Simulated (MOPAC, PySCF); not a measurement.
C₄H₆, SMILES `CC#CC`, neutral singlet in the gas phase.

Cartesian coordinates (Å):
SMILES: CC#CC
```xyz
10

C      2.0470    -0.1994    -0.0642
C      0.5978    -0.0582    -0.0707
C     -0.5978     0.0582    -0.0761
C     -2.0470     0.1994    -0.0826
H      2.3504    -1.1245     0.4312
H      2.5212     0.6317     0.4627
H      2.4453    -0.2198    -1.0811
H     -2.4789    -0.2144    -0.9967
H     -2.4974    -0.3227     0.7646
H     -2.3407     1.2497    -0.0211
```
Charge 0, multiplicity 1.

All levels are single points at this geometry (B3LYP-D3(BJ)/def2-TZVP); Pople sets use spherical d functions. Orbital energies aren't observables, and empty levels follow the basis.

PM7 in MOPAC gives gap (eV) = 12.18.

Estimate the gap (eV) from each of these levels: B3LYP-D3(BJ)/def2-TZVP in PySCF; PBE-D3(BJ)/def2-TZVP in PySCF; B3LYP/6-311+G** in PySCF; BP86/6-31G* in PySCF; PBE/6-31G* in PySCF; HF/6-31G* in PySCF; HF/STO-3G in PySCF; PM6 in MOPAC.


```csv
level,gap (eV)
B3LYP-D3(BJ)/def2-TZVP in PySCF,7.97
PBE-D3(BJ)/def2-TZVP in PySCF,6.57
B3LYP/6-311+G** in PySCF,7.08
BP86/6-31G* in PySCF,6.68
PBE/6-31G* in PySCF,6.67
HF/6-31G* in PySCF,15.83
HF/STO-3G in PySCF,19.02
PM6 in MOPAC,12.27
```
